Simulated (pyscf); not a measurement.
Elementary routes open to Cl• (SMILES [Cl]) + F–C(Cl)(Cl)–Cl (SMILES FC(Cl)(Cl)Cl) in the gas phase (doublet surface):
A. F–Cl (SMILES FCl) + Cl–C•(Cl)–Cl (SMILES Cl[C](Cl)Cl) (C–F broken; Cl–F formed)
B. Cl–C(Cl)(Cl)–Cl (SMILES ClC(Cl)(Cl)Cl) + F• (SMILES [F]) (C–F broken; C–Cl formed)

Single points on ωB97X-D3(BJ)/def2-SVP structures (PySCF, gas phase).

Task: Rank the routes by free-energy barrier at 900 K, lowest first, for ωB97M-D3(BJ)/def2-TZVP energies (ideal gas, 1 atm, RRHO with modes under 100 cm⁻¹ raised to 100, one conformer, R ln 2 for chiral ones without a mode under 150 cm⁻¹).

Result: A (298.8 kJ/mol), B (410.1 kJ/mol)

Route A is the fastest of these, ahead of the next by 111.3 kJ/mol. The most stable products are those of A (ΔG = +136.0 kJ/mol), so kinetics and thermodynamics agree. At 298 K A is still the fastest. B: On the product side the descent ends in what is likely a three-electron adduct, which functionals tend to overbind, 21.0 kJ/mol under the separated species and 193.6 kJ/mol under the saddle at ωB97X-D3(BJ)/def2-TZVP. Only these routes are compared; each barrier is that of the saddle found, and lower ones may exist. Left out: orbital degeneracy and the spin-orbit lowering of Cl, F.
